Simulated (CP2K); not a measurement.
# C2HF2 (SMILES [CH]=C(F)F) at USCS-MP2/Ahlrichs-pVDZ (ngrids 4)

Aim: the energy change on altering one bond length of C2HF2 at USCS-MP2/Ahlrichs-pVDZ (ngrids 4), from 2 runs. 

The calculation is run with CP2K 2026.2.

## Step 1: The molecule

C2HF2 has 5 atoms, charge 0, and is taken as a doublet. SMILES: `[CH]=C(F)F`. The shape is that of a PBE0-D4/def2-TZVP optimisation.

Bond lengths: C1–C2 1.301 Å, C2–F3 1.313 Å, C2–F4 1.320 Å, C1–H5 1.072 Å. Angles: C1–C2–F3 125.0°, C1–C2–F4 125.4°, F3–C2–F4 109.6°, C2–C1–H5 140.6°.

## Step 2: The energy at USCS-MP2/Ahlrichs-pVDZ (ngrids 4)

molecule.xyz reads:

```xyz
5

C     -0.028200     0.912700    -0.014900
C      0.163600    -0.366100     0.124600
F      1.043800    -0.911700     0.932500
F     -0.492600    -1.313200    -0.520300
H     -0.636600     1.604500    -0.563400
```

calc.inp reads:

```
&GLOBAL
  PROJECT_NAME calc
  RUN_TYPE ENERGY
  PRINT_LEVEL MEDIUM
&END GLOBAL
&FORCE_EVAL
  METHOD QUICKSTEP
  &DFT
    BASIS_SET_FILE_NAME EMSL_BASIS_SETS
    POTENTIAL_FILE_NAME POTENTIAL
    MULTIPLICITY 2
    UKS T
    &QS
      METHOD GAPW
      EPS_DEFAULT 1.0E-10
    &END QS
    &MGRID
      CUTOFF 320
      REL_CUTOFF 60
      NGRIDS 4
    &END MGRID
    &POISSON
      PERIODIC NONE
      POISSON_SOLVER MULTIPOLE
    &END POISSON
    &SCF
      SCF_GUESS ATOMIC
      EPS_SCF 1.0E-06
      MAX_SCF 60
      ADDED_MOS 3
      &DIAGONALIZATION
        ALGORITHM STANDARD
      &END DIAGONALIZATION
      &MIXING
        METHOD DIRECT_P_MIXING
        ALPHA 0.4
      &END MIXING
    &END SCF
    &XC
      &XC_FUNCTIONAL NONE
      &END XC_FUNCTIONAL
      &HF
        FRACTION 1
        &SCREENING
          EPS_SCHWARZ 1.0E-09
        &END SCREENING
        &MEMORY
          MAX_MEMORY 1050
        &END MEMORY
      &END HF
      &WF_CORRELATION
        &MP2
          METHOD DIRECT_CANONICAL
        &END MP2
        SCALE_S 1.2
        SCALE_T 0.333333
        MEMORY 900
      &END WF_CORRELATION
    &END XC
    &PRINT
      &MOMENTS
        PERIODIC F
        REFERENCE COM
        MAX_MOMENT 1
      &END MOMENTS
      &MO ON
        ENERGIES T
        OCCUPATION_NUMBERS T
        NDIGITS 6
        &EACH
          QS_SCF 0
        &END EACH
        ADD_LAST NUMERIC
      &END MO
      &HIRSHFELD OFF
      &END HIRSHFELD
    &END PRINT
  &END DFT
  &SUBSYS
    &CELL
      ABC 8.7 9.9 8.5
      PERIODIC NONE
    &END CELL
    &TOPOLOGY
      COORD_FILE_NAME molecule.xyz
      COORD_FILE_FORMAT XYZ
      &CENTER_COORDINATES
      &END CENTER_COORDINATES
    &END TOPOLOGY
    &KIND C
      BASIS_SET Ahlrichs-pVDZ
      POTENTIAL ALL
    &END KIND
    &KIND F
      BASIS_SET Ahlrichs-pVDZ
      POTENTIAL ALL
    &END KIND
    &KIND H
      BASIS_SET Ahlrichs-pVDZ
      POTENTIAL ALL
    &END KIND
  &END SUBSYS
&END FORCE_EVAL
```

Command:

```
$ OMP_NUM_THREADS=1 cp2k.psmp calc.inp > calc.out
```

Standard output (excerpt; [...] marks lines left out):

```text
CP2K| version string:                                       CP2K version 2026.2
[...]
 GLOBAL| Method name                                                        CP2K
[...]
 GLOBAL| Run type                                                         ENERGY
[...]
 DFT| Spin unrestricted (spin-polarized) Kohn-Sham calculation               UKS
 DFT| Multiplicity                                                             2
[...]
 DFT| Charge                                                                   0
[...]
 QS| Method:                                                                GAPW
[...]
 QS| Density cutoff [a.u.]:                                                160.0
[...]
 QS| Relative density cutoff [a.u.]:                                        30.0
[...]
                             - Atoms:                                          5
[...]
                             - Spherical basis functions:                     61
[...]
 Number of electrons:                                                         16
[...]
     1 P_Mix/Diag. 0.40E+00    1.4     0.22825608      -275.7372623302 -2.76E+02
[...]
    25 DIIS/Diag.  0.38E-06    0.4     0.00000060      -274.8691669175 -6.71E-12
  *** SCF run converged in    25 steps ***
[...]
  Overlap energy of the core charge distribution:               0.00001066235292
  Self energy of the core charge distribution:               -268.76274656656818
  Core Hamiltonian energy:                                    -23.49418116393992
  Hartree energy:                                              63.91445650669232
  Exchange-correlation energy:                                  0.00000000000000
  Hartree-Fock Exchange energy:                               -30.84261830387695
[...]
  Ideal and single determinant S**2 :                    0.750000       0.912556
[...]
                     Mulliken Population Analysis
 #  Atom  Element  Kind  Atomic population (alpha,beta) Net charge  Spin moment
       1     C        1         3.882981     2.300048    -0.183029     1.582933
       2     C        1         2.410268     2.954146     0.635586    -0.543878
       3     F        2         4.642864     4.635509    -0.278373     0.007354
       4     F        2         4.656287     4.630483    -0.286770     0.025804
       5     H        3         0.407601     0.479813     0.112586    -0.072213
 # Total charge and spin       16.000000    15.000000    -0.000000     1.000000
[...]
  Dipole moment [Debye]
    X= -0.6181307E+00 Y=  0.1434120E+01 Z= -0.5345517E+00  Total=      1.6506150
[...]
 ENERGY| Total FORCE_EVAL ( QS ) energy [hartree]           -275.439478906645434
[...]
```

Wall time 15 s (1 thread of Arm Neoverse V1, shared host); peak memory 0.49 GiB.

## Step 3: The distorted shape, same level

molecule.xyz reads:

```xyz
5

C      0.032635     0.843525     0.039946
C      0.224435    -0.435275     0.179446
F      1.104635    -0.980875     0.987346
F     -0.431765    -1.382375    -0.465454
H     -0.636600     1.604500    -0.563400
```

gas.inp reads:

```
&GLOBAL
 PROJECT gas
 RUN_TYPE ENERGY
 PRINT_LEVEL MEDIUM
&END GLOBAL

&FORCE_EVAL
 METHOD QUICKSTEP
 &DFT
  BASIS_SET_FILE_NAME EMSL_BASIS_SETS
  POTENTIAL_FILE_NAME POTENTIAL
  MULTIPLICITY 2
  LSD T
  &QS
   METHOD GAPW
   EPS_DEFAULT 1.0E-10
  &END QS
  &MGRID
   CUTOFF 320
   REL_CUTOFF 60
   NGRIDS 4
  &END MGRID
  # no periodic images
  &POISSON
   PERIODIC NONE
   POISSON_SOLVER MULTIPOLE
  &END POISSON
  &SCF
   SCF_GUESS ATOMIC
   EPS_SCF 1.0E-06
   MAX_SCF 60
   ADDED_MOS 3
   &DIAGONALIZATION
    ALGORITHM STANDARD
   &END DIAGONALIZATION
   &MIXING
    METHOD DIRECT_P_MIXING
    ALPHA 0.4
   &END MIXING
  &END SCF
  &XC
   &XC_FUNCTIONAL NONE
   &END XC_FUNCTIONAL
   # exact exchange
   &HF
    FRACTION 1
    &SCREENING
     EPS_SCHWARZ 1.0E-09
    &END SCREENING
    &MEMORY
     MAX_MEMORY 1050
    &END MEMORY
   &END HF
   # correlation from orbitals
   &WF_CORRELATION
    &MP2
     METHOD DIRECT_CANONICAL
    &END MP2
    SCALE_S 1.2
    SCALE_T 0.333333
    MEMORY 900
   &END WF_CORRELATION
  &END XC
  # extra output
  &PRINT
   &MOMENTS
    PERIODIC F
    REFERENCE COM
    MAX_MOMENT 1
   &END MOMENTS
   &MO ON
    ENERGIES T
    OCCUPATION_NUMBERS T
    NDIGITS 6
    &EACH
     QS_SCF 0
    &END EACH
    ADD_LAST NUMERIC
   &END MO
   &HIRSHFELD OFF
   &END HIRSHFELD
  &END PRINT
 &END DFT
 &SUBSYS
  &CELL
   ABC 8.7 10 8.6
   PERIODIC NONE
  &END CELL
  &TOPOLOGY
   COORD_FILE_NAME molecule.xyz
   COORD_FILE_FORMAT XYZ
   &CENTER_COORDINATES
   &END CENTER_COORDINATES
  &END TOPOLOGY
  &KIND C
   BASIS_SET Ahlrichs-pVDZ
   POTENTIAL ALL
  &END KIND
  &KIND F
   BASIS_SET Ahlrichs-pVDZ
   POTENTIAL ALL
  &END KIND
  &KIND H
   BASIS_SET Ahlrichs-pVDZ
   POTENTIAL ALL
  &END KIND
 &END SUBSYS
&END FORCE_EVAL
```

Command:

```
$ OMP_NUM_THREADS=1 cp2k.psmp -i gas.inp > gas.out 2>&1
```

Standard output (excerpt; [...] marks lines left out):

```text
CP2K| version string:                                       CP2K version 2026.2
[...]
 GLOBAL| Method name                                                        CP2K
[...]
 GLOBAL| Run type                                                         ENERGY
[...]
 DFT| Spin unrestricted (spin-polarized) Kohn-Sham calculation               UKS
 DFT| Multiplicity                                                             2
[...]
 DFT| Charge                                                                   0
[...]
 QS| Method:                                                                GAPW
[...]
 QS| Density cutoff [a.u.]:                                                160.0
[...]
 QS| Relative density cutoff [a.u.]:                                        30.0
[...]
                             - Atoms:                                          5
[...]
                             - Spherical basis functions:                     61
[...]
 Number of electrons:                                                         16
[...]
     1 P_Mix/Diag. 0.40E+00    1.4     0.22773088      -275.6728623264 -2.76E+02
[...]
    25 DIIS/Diag.  0.58E-06    0.4     0.00000039      -274.8620698600 -4.95E-12
  *** SCF run converged in    25 steps ***
[...]
  Overlap energy of the core charge distribution:               0.00000935621587
  Self energy of the core charge distribution:               -268.76274656656818
  Core Hamiltonian energy:                                    -23.59156461368642
  Hartree energy:                                              63.99104549874770
  Exchange-correlation energy:                                  0.00000000000000
  Hartree-Fock Exchange energy:                               -30.80444954312171
[...]
  Ideal and single determinant S**2 :                    0.750000       0.916291
[...]
  Dipole moment [Debye]
    X= -0.6591499E+00 Y=  0.1481548E+01 Z= -0.5711682E+00  Total=      1.7192136
[...]
 ENERGY| Total FORCE_EVAL ( QS ) energy [hartree]           -275.433397348007247
[...]
```

It took 15 s on 1 thread of Arm Neoverse V1, shared host; peak memory 0.49 GiB.

## Step 4: Outcome

Level: USCS-MP2/Ahlrichs-pVDZ (ngrids 4).

```
                                                                   quantity          value
                                                  first shape: total energy  -275.43948 Eh
       first shape: dipole moment (of the density that the program reports)         1.65 D
    first shape: HOMO energy (Hartree–Fock orbitals) (highest over α and β)      -10.94 eV
     first shape: LUMO energy (Hartree–Fock orbitals) (lowest over α and β)        2.20 eV
                                            first shape: correlation energy     -570.3 mEh
                             first shape: ⟨S²⟩ of the reference determinant          0.913
                                              distorted shape: total energy  -275.43340 Eh
   distorted shape: dipole moment (of the density that the program reports)         1.72 D
distorted shape: HOMO energy (Hartree–Fock orbitals) (highest over α and β)      -10.93 eV
 distorted shape: LUMO energy (Hartree–Fock orbitals) (lowest over α and β)        2.20 eV
                                        distorted shape: correlation energy     -571.3 mEh
                         distorted shape: ⟨S²⟩ of the reference determinant          0.916
          energy change with the C1–H5 bond stretched from 1.072 to 1.179 Å       0.165 eV
```

**Reading.** With the C1–H5 bond stretched from 1.072 to 1.179 Å the energy rises by 0.17 eV (3.8 kcal/mol). The first shape isn't relaxed at this level, so the change isn't measured from a minimum. ⟨S²⟩ (first shape) is 0.91 where a pure doublet has 0.75: the reference is spin-contaminated. ⟨S²⟩ (distorted shape) is 0.92 where a pure doublet has 0.75: the reference is spin-contaminated.
